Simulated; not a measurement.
The input, for the program:

```yaml
crystal:
  periodic: [false, false, false]
  atoms:
    - {symbol: Ti, position_ang: [-0.015433, -0.009008, 1.796467]}
    - {symbol: C, position_ang: [-0.016266, -0.025151, -0.313340]}
    - {symbol: O, position_ang: [0.031698, 0.034159, -1.483127]}
basis:
  gaussian: {orbitals: STO-3G}
total_charge: 1
magnetization: {spin_polarized: false, initial_magnetization: 3}
correlation: {method: sc_nevpt2, electrons: valence, active_space: {window: {electrons: 5, orbitals: 5}, states: [{multiplicity: 4, weights: [1, 1, 1, 1, 1, 1, 1, 1, 1, 1, 1, 1, 1, 1, 1, 1, 1, 1, 1, 1, 1, 1, 1, 1, 1, 1, 1, 1, 1, 1]}]}}
```

```sh
$ dft run in.yaml --threads 1 --pin off --events-out ev --progress --plain --max-ram 2393MiB
```

(1) How does this run end?

## Answers

(1) Stopped by an error. The input was made wrong on purpose (impossible set of states or weights), so the run isn't a sound calculation of what was asked.
```
538 factors; integrals over basis functions are off by at most 1.4e-7 eV
mean field evaluation 1: about -25849.4168 eV, gradient 4.5e1 eV
mean field evaluation 2: about -25849.5177 eV, gradient 4.5e1 eV
mean field evaluation 4: about -25868.5395 eV, gradient 1.6e1 eV
mean field evaluation 8: about -25870.2948 eV, gradient 9.3e-1 eV
mean field evaluation 16: about -25870.3050 eV, gradient 3.4e-2 eV
mean field evaluation 32: about -25870.4027 eV, gradient 2.9e-6 eV
mean field evaluation 64: about -25870.1883 eV, gradient 3.3e-2 eV
mean field evaluation 96: about -25870.4027 eV, gradient 6.1e-3 eV
mean field evaluation 128: about -25870.4027 eV, gradient 7.3e-3 eV
mean field evaluation 160: about -25870.4027 eV, gradient 1.7e-4 eV
mean field evaluation 192: about -25870.4027 eV, gradient 7.4e-4 eV
mean field evaluation 224: about -25870.4027 eV, gradient 3.7e-4 eV
mean field evaluation 256: about -25870.4027 eV, gradient 9.6e-3 eV
mean field evaluation 288: about -25870.4027 eV, gradient 4.4e-7 eV
mean field evaluation 320: about -25870.3331 eV, gradient 6.9e-1 eV
mean field evaluation 352: about -25864.2025 eV, gradient 4.6e0 eV
mean field evaluation 384: about -25870.2464 eV, gradient 2.5e-6 eV
mean field evaluation 416: about -25868.8673 eV, gradient 9.1e-4 eV
mean field evaluation 448: about -25870.4027 eV, gradient 2.8e-3 eV
mean field -25870.40270256 eV, -950.7197637302 hartree, gradient 2.9e-6 eV, S^2 3.750000; 19 other end points of the search recorded, 0 dependent functions left out
reference -25870.40270256 eV, -950.7197637302 hartree; 19, 16 occupied and 9, 12 virtual orbitals, 538 factors
Error: 30 states are sought, and the space of determinants holds 24 states of this symmetry and spin
```

Timing: the run behind this (3 atoms in its input) lasted 8 s of wall time on one thread of Arm Neoverse V2. The host was shared, and the program was a development build.
